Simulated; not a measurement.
LA phonon frequency at L of rock-salt ZrC at several levels of theory

No measured value is used here.

```
level (code)     value (cm⁻¹)  cell (Å³/atom)
---------------  ------------  --------------
LDA              334           12.50
PBE                ?           13.05
PBEsol           329           12.72
r²SCAN           330           13.07
```

**Question.** Some entries are withheld; supply them.

**Answer.** 
- PBE, value (cm⁻¹): 321

Each level is taken at its own relaxed cell. Cutoffs differ between the levels. The program's density-functional and Hartree–Fock values are scalar-relativistic unless marked +SOC, with PAW data made under PBE.
